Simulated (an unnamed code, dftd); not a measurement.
Reaction: C3H5Cl (SMILES C=C(C)Cl) → C2H2Cl (SMILES [C](Cl)=C, doublet) + CH3 (SMILES [CH3], doublet) (the C-C bond breaks)
Each species at its own B3LYP-D3(BJ)/def2-TZVP minimum (unnamed code).

Quantity: bond dissociation energy (enthalpy at 298 K, B3LYP-D3(BJ) rigid-rotor harmonic-oscillator terms), in kcal/mol. UHF or UKS for unpaired electrons; spin-orbit terms are left out. Cores are frozen in correlated methods. Rows without X2C or -DK are non-relativistic. CBS(X,Y): correlation extrapolated as X^-3, Hartree-Fock from the larger set. A bracket is a step between two methods taken in the basis named. The functionals are non-relativistic, so their misses hold any scalar relativity. Double hybrids freeze cores in their MP2 part. 'core' is core correlation in cc-pwCVTZ (1s frozen past Ne), 'X2C' scalar relativity in cc-pVTZ-DK, both at CCSD(T). The UHF reference of C2H2Cl (C=[C]Cl, doublet) is spin-contaminated (<S^2> up to 0.21 over the pure value in the sets run).

```
level                                                                                        program  bond dissociation energy (kcal/mol)  difference against the last row
------------------------------------------------------------------------------------  --------------  -----------------------------------  -------------------------------
HF/cc-pV(D+d)Z                                                                               unnamed                                 70.2                            -31.8
HF/cc-pV(T+d)Z                                                                               unnamed                                 69.1                            -32.9
PBE-D3(BJ)/def2-TZVPD                                                                unnamed + dftd3                                 99.1                             -2.9
PBE0-D3(BJ)/def2-TZVPD                                                               unnamed + dftd3                                 99.1                             -2.9
r2SCANh-D4/def2-TZVPD                                                                unnamed + dftd4                                 92.9                             -9.1
r2SCANh/def2-TZVPD                                                                           unnamed                                 92.4                             -9.6
CAM-B3LYP/def2-TZVPD                                                                         unnamed                                 96.8                             -5.2
B2GP-PLYP-D3(BJ)/def2-TZVPD                                                          unnamed + dftd3                                100.3                             -1.7
B2GP-PLYP-D4/def2-TZVPD                                                              unnamed + dftd4                                100.0                             -2.0
CCSD/cc-pV(D+d)Z                                                                             unnamed                                 95.8                             -6.2
CCSD(T)/CBS(cc-pV(T+d)Z,cc-pV(Q+d)Z)                                                         unnamed                                102.2                              0.2
CCSDT(Q)/cc-pV(D+d)Z                                                                         unnamed                                 97.2                             -4.8
CCSD(T)/CBS(cc-pV(T+d)Z,cc-pV(Q+d)Z) + [CCSDT(Q) - CCSD(T)]/cc-pV(D+d)Z + core + X2C         unnamed                                102.0                              0.0
```
